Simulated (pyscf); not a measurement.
Optimised with ωB97X-D3(BJ)/def2-SVP in PySCF. MP2 and CC: frozen core, UHF for open shells. ΔMP2 is the change of the MP2 total energy from the triple- to the quadruple-zeta basis.

Problem. `[NH2][NH][GaH2]` → `[NH2][GaH][NH2]`
Surface: singlet. Broken: N–N, Ga–H. Formed: Ga–N, H–N. Give ΔE‡ and ΔE from CCSD(T)/def2-TZVPP + ΔMP2(QZVPP), relative to the reactant's lowest minimum found.

Solution. ΔE‡ = 68.0 kcal/mol, ΔE = -53.9 kcal/mol. Zero-point energy shifts the barrier by -4.6 kcal/mol. It is a concerted two-bond exchange, with an imaginary mode of 723i cm⁻¹. On the reactant side the descent ends in a point that may be a rotor saddle (no frequency run), 4.3 kcal/mol over the lowest minimum found and 78.1 kcal/mol under the saddle at ωB97X-D3(BJ)/def2-TZVP. At ωB97X-D3(BJ)/def2-TZVP the barrier from the zero used here is 82.4 kcal/mol. With a density functional, the same reactant has a lower exit, to •HN–NH₂ + GaH₂• (no saddle counted: cutting one bond costs +69.7 kcal/mol at ωB97M-D3(BJ)/def2-TZVP, against +80.2 kcal/mol here). One saddle was located; it need not be the lowest between these sides. The saddle was computed spin-restricted, and that solution is unstable towards spin polarisation: a spin-polarised one lies lower. Biradical character is likely, so the barrier is unsafe at every level given here, and so is its order against cutting the bond. The CCSD(T) − MP2 part came from the unnamed code, without density fitting, on the same reference. The largest closed-shell T1 diagnostic is 0.066, which may signal static correlation. The frozen core leaves the outer d or s,p core shells of the metals and heavy elements correlated in the MP2 and CC values, and def2-TZVPP describes them poorly, which can shift differences by a few kcal/mol. Elements up to Kr have no core potential and no relativistic terms here.
